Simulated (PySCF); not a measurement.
Compound: 2,2-chlorofluoropropane, C₃H₆ClF.
Structure used (PBE0-D3(BJ)/def2-TZVP), in Å, numbered top down from 1:
```
atom  x, y, z in Å
C1     0.2757    0.9589   -0.8353
C2    -0.4860    0.1165    0.1535
C3     0.2293   -1.1289    0.6058
F4    -1.6793   -0.2493   -0.4149
Cl5   -0.8867    1.1205    1.5949
H6     0.4843    0.3609   -1.7252
H7     1.2166    1.2956   -0.4014
H8    -0.3165    1.8279   -1.1196
H9     1.1695   -0.8706    1.0919
H10    0.4369   -1.7553   -0.2646
H11   -0.3933   -1.6842    1.3063
```

Computed at PBE0/pcSseg-2 (PySCF, non-relativistic), with Q(35Cl) = −0.0817 b: Cl5, 35Cl (I = 3/2): χzz = -69.77 MHz, η = 0.047.

**Question.** Find the zero-field quadrupole resonance frequencies of 35Cl at Cl5.

**Answer.** From ν = (|χ|/2)√(1 + η²/3): ν = 34.90 MHz (chlorine on a fluorinated carbon). For 37Cl the ratio of quadrupole moments, 0.7881, gives 27.50 MHz.

**Question.** Apply the simplest Townes–Dailey estimate (no s hybridisation, no π bonding), ionic character = 1 − χzz/χ0, where χ0 is the coupling for one missing p electron along the bond: −109.74 MHz for 35Cl.

**Answer.** Cl5 on C2: 1 − (-69.77)/(-109.74) = 0.36. In this model a purely covalent bond gives χ0 and a free halide ion gives zero; s hybridisation or π bonding, where present, is counted here as ionic character.

In a crystal, neighbours and librations shift these lines. Geometry: PBE0-D3(BJ)/def2-TZVP; no solvent, vibrations or thermal averaging.

The run behind these numbers computed NMR shieldings as well. On one thread of an AMD EPYC 9R45, shared host with 96 logical CPUs at a one-minute load of 30, this took 17 s and 0.99 GiB of memory at its peak.
